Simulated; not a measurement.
A rate constant, worked out

An elementary step of C$_{2}$H$_{4}$Cl, doublet (C₂H₄Cl ([CH2][CH2][Cl]) → C₂H₄Cl ([CH2][CH2][Cl]); Cl–C broken or loosened, Cl–C formed or tightened). The start structure is the reactant molecule, and the electronic barrier above it is 0.487 eV by CCSD(T) at an estimated basis limit (MP2 extrapolated from triple and quadruple zeta, plus CCSD(T) − MP2 in triple zeta). Basis: def2-TZVPP and def2-QZVPP; cores frozen in the correlated methods; orbitals are unrestricted. Extrapolation: Hartree–Fock as exp(−7.88 √X), correlation as X^−2.97. Harmonic wavenumbers at PBE0-D4/def2-TZVP, in cm⁻¹:

Start: 207, 303, 585, 677, 781, 1060, 1109, 1248, 1256, 1458, 1493, 3110, 3170, 3173, 3280.

Saddle: 185i, 233, 352, 831, 961, 969, 998, 1238, 1355, 1466, 1625, 3173, 3181, 3261, 3286.

Task: Work out the transition-state-theory rate constant at 500 K from these numbers alone (harmonic vibrations; rotation, path degeneracy and anharmonicity left out), and the Wigner tunnelling factor. Use 1 cm⁻¹ = 1.2398 × 10⁻⁴ eV and k_B = 8.617 × 10⁻⁵ eV/K.

Result: Zero-point energies, half the sums: start 22910/2 cm⁻¹ = 1.4202 eV; saddle, real modes only, 22929/2 cm⁻¹ = 1.4214 eV.
Barrier with zero-point energy: 0.487 + 1.4214 − 1.4202 = 0.4882 eV.
k_BT = 0.04309 eV, so the barrier is 11.33 k_BT.
Vibrational partition functions from the zero-point level, ln q = −Σ ln(1 − exp(−hν/k_BT)): start 1.989, saddle 1.524.
k = (k_BT/h) exp(ln q‡ − ln q) exp(−E0/k_BT), with log₁₀(k_BT/h in s⁻¹) = 13.02: log₁₀ k = 13.02 + (-0.465 − 11.33)/2.3026 = 7.90, so k ≈ 8 × 10^(7) s⁻¹.
Wigner factor: 1 + (hν‡/k_BT)²/24 = 1 + (0.53)²/24 = 1.01. A change of 1 kcal/mol (0.043 eV) in the barrier would change k by a factor of 2.7 at this temperature.

T1 diagnostic: at most 0.012. ⟨S²⟩ of the unrestricted Hartree–Fock references: 0.76 to 0.77 (a pure state has 0.75).

Labels in which every atom is bracketed show which atoms are joined, not bond orders.

For scale, one of the runs: CCSD(T)/def2-TZVPP, 160 basis functions, launched by `dft run in.yaml --threads 2 --pin off --events-out ev --progress --plain --max-ram 4352MiB`. Time: 43 s of wall clock on 2 CPU threads; the host was shared. Peak host memory: 2.8 GiB.
